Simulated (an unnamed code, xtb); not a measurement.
Two structures of H5Si3+

Structure a: a singlet given by its coordinates. Structure b: a singlet given by its coordinates. Both are isolated ions in the gas phase, relaxed with r2SCAN-D4/def2-SVP.

a (Å):

```yaml
atoms:
  - { symbol: Si, position_ang: [-1.9802, -1.3139, 2.3349] }
  - { symbol: Si, position_ang: [-0.0004, -0.3589, 2.1479] }
  - { symbol: Si, position_ang: [0.9706, -1.1736, 0.3423] }
  - { symbol: H, position_ang: [-2.9555, -1.0439, 3.4178] }
  - { symbol: H, position_ang: [-2.3678, -2.3023, 1.2993] }
  - { symbol: H, position_ang: [0.5740, 0.6473, 3.0695] }
  - { symbol: H, position_ang: [0.2202, -2.1799, -0.4477] }
  - { symbol: H, position_ang: [2.3182, -0.7931, -0.1434] }
```

Close contacts (Å): Si1–Si2 2.21, Si2–Si3 2.21, Si1–H4 1.48, Si1–H5 1.48, Si2–H6 1.48, Si3–H7 1.48, Si3–H8 1.48.

b (Å):

```yaml
atoms:
  - { symbol: Si, position_ang: [0.1049, 0.3538, -1.4037] }
  - { symbol: Si, position_ang: [1.8081, -0.4464, 0.0861] }
  - { symbol: Si, position_ang: [-1.9256, 0.7146, -2.1499] }
  - { symbol: H, position_ang: [2.6006, -1.3592, -0.7768] }
  - { symbol: H, position_ang: [1.0660, -1.1131, 1.1863] }
  - { symbol: H, position_ang: [-1.1907, 0.9999, -0.5976] }
  - { symbol: H, position_ang: [2.5181, 0.7988, 0.4750] }
  - { symbol: H, position_ang: [-1.1310, -0.7328, -1.5976] }
```

Close contacts (Å): Si1–Si2 2.40, Si1–Si3 2.19, Si1–H6 1.66, Si1–H8 1.66, Si2–H4 1.49, Si2–H5 1.49, Si2–H7 1.49, Si3–H6 1.74, Si3–H8 1.74.

Task: Estimate which is lower in electronic energy at CCSD(T)/def2-TZVP, and by roughly how much.

Result: Too close to call at this level: CCSD(T)/def2-TZVP gives E(b) − E(a) = −2.42 kJ/mol.

Level by level:

```json
{"level": "r2SCAN-D4/def2-SVP", "geometry": "r2SCAN-D4/def2-SVP", "E(b) − E(a) (kJ/mol)": "+10.77", "departure from the last row (kJ/mol)": "+13.19", "job, with rough time for the two": "optimisation, 77 s"}
{"level": "HF/def2-TZVP", "geometry": "r2SCAN-D4/def2-SVP", "E(b) − E(a) (kJ/mol)": "+20.76", "departure from the last row (kJ/mol)": "+23.18", "job, with rough time for the two": "part of the CCSD(T) run"}
{"level": "MP2/def2-TZVP", "geometry": "r2SCAN-D4/def2-SVP", "E(b) − E(a) (kJ/mol)": "+1.12", "departure from the last row (kJ/mol)": "+3.53", "job, with rough time for the two": "part of the CCSD(T) run"}
{"level": "CCSD(T)/def2-TZVP", "geometry": "r2SCAN-D4/def2-SVP", "E(b) − E(a) (kJ/mol)": "−2.42", "departure from the last row (kJ/mol)": "", "job, with rough time for the two": "single point, 15 s"}
```

The largest departure from CCSD(T)/def2-TZVP is that of HF/def2-TZVP, 23.18 kJ/mol. Levels run at GFN2-xTB geometries aren't shown.

With harmonic frequencies from r2SCAN-D4/def2-SVP (ideal gas, rigid rotor, one conformer each, 298.15 K, 1 atm): the zero-point term adds +0.31 kJ/mol; ΔH is −2.85 and ΔG −3.44 kJ/mol.

The correlated steps freeze 15 core orbitals. Codes used: unnamed code; the last row on 1 thread of Intel(R) Xeon(R) 6975P-C (Granite Rapids) on a shared host.

Run times: on one thread of Intel Xeon 6975P-C (Granite Rapids). The machines were shared, and the unnamed code was a development build.
